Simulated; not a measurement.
Born–Oppenheimer molecular dynamics of ClH4NSi (7 atoms, charge 0, multiplicity 1). It starts at the highest image of a converged band. Of that band: Neighbouring images differ by up to 1.7 eV, so the band resolves the path poorly. A vibrational analysis at the climbing image gives one clearly imaginary mode, 1510i cm⁻¹: a first-order saddle point.

Method: RKS PBE0-D4/cc-pVDZ.

```
ensemble                      : NVE (velocity Verlet)
time step                     : 0.5 fs
steps asked                   : 200
starting velocities drawn for : 300 K
seed                          : 9209
```

Frames 1 fs apart, positions in Å.

Velocities at 20.0 fs (Å/ps):

```
Si 7.91 -2.37 0.38
H -172.35 41.84 45.49
N -5.38 1.97 -8.26
H 11.00 28.20 -32.84
H 2.64 2.11 0.78
Cl 1.35 -1.03 1.91
H -34.51 2.75 23.71
```

```xyz
7
Properties=species:S:1:pos:R:3 time_fs=20.0 energy_less_start_eV=-1.941 T=3300
Si -0.121 0.112 0.389
H -0.044 -0.012 1.963
N 1.669 0.036 0.287
H 2.207 -0.448 -0.441
H 2.191 0.772 0.768
Cl -0.605 1.604 -1.050
H -0.559 -1.203 -0.224
7
Properties=species:S:1:pos:R:3 time_fs=21.0 energy_less_start_eV=-2.140 T=3607
Si -0.113 0.110 0.389
H -0.221 0.034 2.003
N 1.663 0.038 0.279
H 2.216 -0.417 -0.472
H 2.193 0.772 0.767
Cl -0.603 1.603 -1.048
H -0.595 -1.198 -0.199
7
Properties=species:S:1:pos:R:3 time_fs=22.0 energy_less_start_eV=-2.237 T=3757
Si -0.103 0.107 0.389
H -0.405 0.088 2.026
N 1.657 0.040 0.271
H 2.217 -0.380 -0.498
H 2.194 0.768 0.763
Cl -0.602 1.602 -1.046
H -0.634 -1.189 -0.172
7
Properties=species:S:1:pos:R:3 time_fs=23.0 energy_less_start_eV=-2.237 T=3758
Si -0.094 0.103 0.390
H -0.588 0.150 2.028
N 1.652 0.042 0.263
H 2.210 -0.337 -0.518
H 2.192 0.758 0.755
Cl -0.601 1.601 -1.044
H -0.673 -1.177 -0.145
7
Properties=species:S:1:pos:R:3 time_fs=24.0 energy_less_start_eV=-2.147 T=3619
Si -0.084 0.100 0.391
H -0.764 0.216 2.007
N 1.647 0.043 0.256
H 2.196 -0.291 -0.534
H 2.189 0.746 0.746
Cl -0.601 1.600 -1.041
H -0.712 -1.162 -0.117
7
Properties=species:S:1:pos:R:3 time_fs=25.0 energy_less_start_eV=-1.985 T=3369
Si -0.074 0.097 0.392
H -0.928 0.285 1.963
N 1.641 0.044 0.249
H 2.176 -0.246 -0.550
H 2.185 0.735 0.738
Cl -0.600 1.599 -1.038
H -0.749 -1.147 -0.091
7
Properties=species:S:1:pos:R:3 time_fs=26.0 energy_less_start_eV=-1.789 T=3067
Si -0.064 0.093 0.394
H -1.074 0.356 1.897
N 1.636 0.046 0.243
H 2.153 -0.205 -0.572
H 2.182 0.726 0.734
Cl -0.599 1.597 -1.035
H -0.784 -1.132 -0.065
7
Properties=species:S:1:pos:R:3 time_fs=27.0 energy_less_start_eV=-1.599 T=2774
Si -0.056 0.090 0.396
H -1.199 0.426 1.810
N 1.630 0.047 0.239
H 2.129 -0.168 -0.602
H 2.182 0.723 0.734
Cl -0.599 1.596 -1.032
H -0.815 -1.118 -0.041
7
Properties=species:S:1:pos:R:3 time_fs=28.0 energy_less_start_eV=-1.429 T=2511
Si -0.048 0.087 0.398
H -1.300 0.494 1.707
N 1.625 0.048 0.235
H 2.103 -0.135 -0.639
H 2.183 0.723 0.739
Cl -0.598 1.595 -1.029
H -0.840 -1.106 -0.020
7
Properties=species:S:1:pos:R:3 time_fs=29.0 energy_less_start_eV=-1.276 T=2274
Si -0.043 0.085 0.400
H -1.374 0.558 1.590
N 1.622 0.048 0.232
H 2.073 -0.104 -0.679
H 2.185 0.725 0.746
Cl -0.598 1.593 -1.026
H -0.860 -1.097 -0.001
7
Properties=species:S:1:pos:R:3 time_fs=30.0 energy_less_start_eV=-1.150 T=2079
Si -0.038 0.083 0.402
H -1.420 0.618 1.464
N 1.619 0.049 0.230
H 2.038 -0.074 -0.716
H 2.186 0.726 0.753
Cl -0.598 1.592 -1.022
H -0.873 -1.093 0.015
7
Properties=species:S:1:pos:R:3 time_fs=31.0 energy_less_start_eV=-1.067 T=1951
Si -0.036 0.082 0.404
H -1.437 0.673 1.334
N 1.619 0.049 0.228
H 1.995 -0.044 -0.744
H 2.184 0.724 0.758
Cl -0.597 1.591 -1.019
H -0.878 -1.093 0.029
```

Of the whole run (100 fs, mean temperature of the second half 2300 K): The conserved energy stayed within 0.42 meV per atom of its start (net change -0.067 meV per atom), so the integration is sound. The kinetic energy rose, since the run started high on the potential surface and went downhill. A run of 0.1 ps of so small a system gives no equilibrium averages. The orbitals stay closed-shell, which can raise the energy where a bond breaks towards radicals; this wasn't checked here.

Time of the run: 8.4 min on 1 thread of Arm Neoverse V1 (shared host), peak memory 0.13 GiB.
